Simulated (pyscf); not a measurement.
HO–Si(OH)(OH)–F + H atom (H•) → HO–Si•(OH)–OH + hydrogen fluoride (HF), an atom transfer (doublet surface; F–Si broken, F–H formed). Structures and frequencies: ωB97X-D3(BJ)/def2-SVP in PySCF. Energies in kcal/mol from the separated reactants.

Small-basis levels: PySCF, no dispersion term, spherical d functions. AM1 to PM7: differences of heats of formation from MOPAC, which are fitted to 298 K values and so differ in kind from electronic energies by zero-point and thermal terms. GFN2-xTB: tblite, with the spin-polarisation term added for open shells (the H atom included), so its values differ from those of plain GFN2-xTB. Open shells are spin-unrestricted. 

| level | barrier | reaction energy |
|---|---|---|
| HF/STO-3G | 39.0 | +11.1 |
| MP2/6-31G* | 69.7 | +44.4 |
| BP86/6-31G* | 40.1 | +28.3 |
| B3LYP/6-31G* | 48.6 | +33.5 |
| B3LYP/6-311+G** | 39.0 | +14.9 |
| PBE/def2-SVP | 38.3 | +25.2 |
| B3LYP/def2-SVP | 45.0 | +26.2 |
| GFN2-xTB | 108.4 | +49.9 |
| PM3 | 23.0 | +4.1 |
| ωB97M-D3(BJ)/def2-TZVP | 53.4 | +28.9 |

Against the last row the barrier runs from -30.4 (PM3) to +55.0 kcal/mol (GFN2-xTB). ωB97M-D3(BJ)/def2-TZVP has limits of its own. On the product side the descent ends in a bound adduct (not fully relaxed), 10.4 kcal/mol under the separated species and 39.3 kcal/mol under the saddle at ωB97X-D3(BJ)/def2-TZVP. At ωB97X-D3(BJ)/def2-TZVP the barrier from the zero used here is 57.2 kcal/mol. The same reactants have a lower saddle, for the exchange of the H atom with the hydrogen of an OH group, which gives back the same species, HO–Si(OH)(OH)–F + H• (barrier +33.9 kcal/mol at ωB97M-D3(BJ)/def2-TZVP, against +53.4 kcal/mol here). This is the saddle that the search found; another between the same sides may lie lower. The angle at the transferred F is 157°.
